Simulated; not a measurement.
System: C3H7O, charge 0, multiplicity 2. It need not be the lowest isomer of its formula. SMILES: O[C](C)C
Geometry from a B3LYP-D3(BJ)/def2-TZVP optimisation:
```
C
O 1 1.3812
H 2 0.9638 1 109.39
C 1 1.4846 2 112.25 3 -175.41
H 4 1.0905 1 110.72 2 -167.72
H 4 1.0913 5 108.66 1 -121.87
H 4 1.1024 5 107.54 6 -115.68
C 1 1.4890 2 116.84 3 -28.61
H 8 1.0904 1 110.83 2 170.65
H 8 1.0950 9 107.59 1 122.31
H 8 1.1033 9 107.43 10 115.06
```
Charge 0, spin multiplicity 2.

Computed values are from the program. Valence correlation only, unless marked. Open shells are spin-unrestricted. Spin-orbit coupling is left out. No relativistic terms. CBS marks a two-point X^-3 extrapolation of the correlation energy; Hartree-Fock from the larger set. [CCSD(T)-MP2]/basis is that difference in the basis named.

```yaml
atomisation energy De: 4219.7 kJ/mol at RI-MP2/CBS(cc-pVTZ,cc-pVQZ)+[CCSD(T)-MP2]/cc-pVDZ
total_energy: -193.4815 Eh at RI-MP2/CBS(cc-pVTZ,cc-pVQZ)+[CCSD(T)-MP2]/cc-pVDZ
dipole_moment: 1.45 D at wB97M-V/def2-TZVPD
T1 diagnostic: 0.015 at CCSD/aug-cc-pVDZ
```
